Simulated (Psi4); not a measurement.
**C2H4B− (SMILES [BH3-]C#C) at B3LYP/def2-QZVP (density fitting, sweep point 5)**

Aim: the vertical electron affinity of C2H4B− at B3LYP/def2-QZVP (density fitting, sweep point 5), from 2 runs. 

The calculation is run with Psi4 1.11.

## (1) The system as given

C2H4B−: 7 atoms, total charge -1, spin state singlet. SMILES: `[BH3-]C#C`. The coordinates come from a GFN2-xTB relaxation.

Bond lengths: B1–C2 1.574 Å, C2–C3 1.205 Å, B1–H4 1.231 Å, B1–H5 1.231 Å, B1–H6 1.231 Å, C3–H7 1.061 Å. Angles: B1–C2–C3 179.6°, C2–B1–H4 109.5°, C2–B1–H5 109.5°, C2–B1–H6 109.4°, C2–C3–H7 179.9°, H4–B1–H5 109.4°, H4–B1–H6 109.5°, H5–B1–H6 109.5°.

## (2) A single-point energy at B3LYP/def2-QZVP (density fitting, sweep point 5)

Input file calc.dat:

```
memory 1600 MB

molecule system {
  -1 1
  B     -0.762590     0.586710    -0.252460
  C      0.441630    -0.346170     0.145280
  C      1.367110    -1.053930     0.452870
  H     -1.743190    -0.103170    -0.531940
  H     -0.449000     1.267510    -1.228590
  H     -1.037060     1.326040     0.692310
  H      2.183100    -1.676990     0.722530
  symmetry c1
}

set {
  reference rks
  puream true
  scf_type df
  dft_radial_points 99
  dft_spherical_points 590
}

E, wfn = energy("b3lyp/def2-QZVP", return_wfn=True)
print_variables()
```

Launch:

```
$ psi4 calc.dat calc.out -n 1
```

calc.out:

```text
[...]
  Running in c1 symmetry.
[...]
  Nuclear repulsion =   51.234109945090509
[...]
  Multiplicity = 1
[...]
  Nalpha       = 11
  Nbeta        = 11
[...]
    Number of basis functions: 291
[...]
   @DF-RKS iter   1:  -102.99188091489232   -4.65441e-01   3.10394e-03 ADIIS/DIIS
[...]
   @DF-RKS iter   8:  -103.49538748497449   -1.69336e-07   4.61821e-07 DIIS
[...]
    Orbital Energies [Eh]
    ---------------------
    Doubly Occupied:
       1A     -9.963660     2A     -9.956311     3A     -6.474089
       4A     -0.543726     5A     -0.361715     6A     -0.302748
       7A     -0.148782     8A     -0.125982     9A     -0.125903
      10A     -0.060105    11A     -0.060096
[...]
  @DF-RKS Final Energy:  -103.49538748497449
   => Energetics <=
    Nuclear Repulsion Energy =             51.2341099450905091
    One-Electron Energy =                -243.5609718169814641
    Two-Electron Energy =                 102.2308627322399843
    DFT Exchange-Correlation Energy =     -13.3993883453234996
    Empirical Dispersion Energy =           0.0000000000000000
    VV10 Nonlocal Energy =                  0.0000000000000000
    Total Energy =                       -103.4953874849744864
[...]
 Multipole Moments:
 ------------------------------------------------------------------------------------
     Multipole            Electronic (a.u.)      Nuclear  (a.u.)        Total (a.u.)
 ------------------------------------------------------------------------------------
 L = 1.  Multiply by 2.5417464519 to convert [e a0] to [Debye]
 Dipole X            :          2.3857319           -1.1312279            1.2545040
 Dipole Y            :         -1.8501995            0.8850202           -0.9651793
 Dipole Z            :          0.7881254           -0.3733886            0.4147368
 Magnitude           :                                                    1.6362634
[...]
```

It took 49 s on 1 thread of Intel Xeon Platinum 8375C at 2.90GHz (Ice Lake), shared host; peak memory 1.3 GiB.

## (3) Doublet [C2H4B]2−

Input file input.in:

```
memory 1600 MB

molecule system {
  -2 2
  B     -0.762590     0.586710    -0.252460
  C      0.441630    -0.346170     0.145280
  C      1.367110    -1.053930     0.452870
  H     -1.743190    -0.103170    -0.531940
  H     -0.449000     1.267510    -1.228590
  H     -1.037060     1.326040     0.692310
  H      2.183100    -1.676990     0.722530
  units angstrom
  symmetry c1
}

set {
  basis                def2-QZVP
  reference            uks
  puream               true
  scf_type             df
  dft_radial_points    99
  dft_spherical_points 590
  maxiter              100
}

e_tot = energy("b3lyp")
```

Launch:

```
$ psi4 input.in input.out -n 1
```

input.out:

```text
[...]
  Running in c1 symmetry.
[...]
  Nuclear repulsion =   51.234109945090509
[...]
  Multiplicity = 2
[...]
  Nalpha       = 12
  Nbeta        = 11
[...]
    Number of basis functions: 291
[...]
   @DF-UKS iter   1:  -102.30204978232005    2.24391e-01   4.00368e-03 ADIIS/DIIS
[...]
   @DF-UKS iter  13:  -103.27511111754634   -6.30696e-07   5.53969e-07 DIIS
[...]
   @S^2 Observed:                7.503261184E-01
[...]
    Orbital Energies [Eh]
    ---------------------
    Alpha Occupied:
       1A     -9.802434     2A     -9.794534     3A     -6.344624
       4A     -0.383905     5A     -0.204492     6A     -0.151104
       7A     -0.010898     8A      0.012501     9A      0.012564
      10A      0.089368    11A      0.089402    12A      0.266169
    Alpha Virtual:
      13A      0.293964    14A      0.318228    15A      0.318282
      16A      0.336091    17A      0.367631    18A      0.367781
      19A      0.398187    20A      0.410604    21A      0.410880
      22A      0.464828    23A      0.464848    24A      0.480727
      25A      0.540172    26A      0.540220    27A      0.561213
[...]
  @DF-UKS Final Energy:  -103.27511111754634
   => Energetics <=
    Nuclear Repulsion Energy =             51.2341099450905091
    One-Electron Energy =                -246.6018663458253855
    Two-Electron Energy =                 105.5848391526188408
    DFT Exchange-Correlation Energy =     -13.4921938694303023
    Empirical Dispersion Energy =           0.0000000000000000
    VV10 Nonlocal Energy =                  0.0000000000000000
    Total Energy =                       -103.2751111175463450
[...]
 Multipole Moments:
 ------------------------------------------------------------------------------------
     Multipole            Electronic (a.u.)      Nuclear  (a.u.)        Total (a.u.)
 ------------------------------------------------------------------------------------
 L = 1.  Multiply by 2.5417464519 to convert [e a0] to [Debye]
 Dipole X            :          0.4805211           -1.1312279           -0.6507068
 Dipole Y            :         -0.3961604            0.8850202            0.4888598
 Dipole Z            :          0.1547400           -0.3733886           -0.2186486
 Magnitude           :                                                    0.8427398
[...]
```

It took 2.1 min on 1 thread of Intel Xeon Platinum 8375C at 2.90GHz (Ice Lake), shared host; peak memory 1.3 GiB.

## (4) What came out

At B3LYP/def2-QZVP (density fitting, sweep point 5):

```
                                                             quantity          value
                                         singlet C2H4B−: total energy  -103.49539 Eh
                                          singlet C2H4B−: HOMO energy       -1.64 eV
                                          singlet C2H4B−: LUMO energy        4.80 eV
singlet C2H4B−: HOMO–LUMO gap (to an unbound level, set by the basis)        6.44 eV
                                      doublet [C2H4B]2−: total energy  -103.27511 Eh
                doublet [C2H4B]2−: HOMO energy (highest over α and β)        7.24 eV
                 doublet [C2H4B]2−: LUMO energy (lowest over α and β)        8.00 eV
                                              doublet [C2H4B]2−: ⟨S²⟩          0.750
                  vertical electron affinity (to the doublet dianion)      -5.994 eV
```

In words: The dianion lies 5.99 eV (138 kcal/mol) above the anion: the electron isn't bound at this level, and such a value depends on the basis. Without diffuse functions anions come out too high. The HOMO (doublet [C2H4B]2−) lies at positive energy, 7.24 eV; only total energies tell whether the electron is bound.
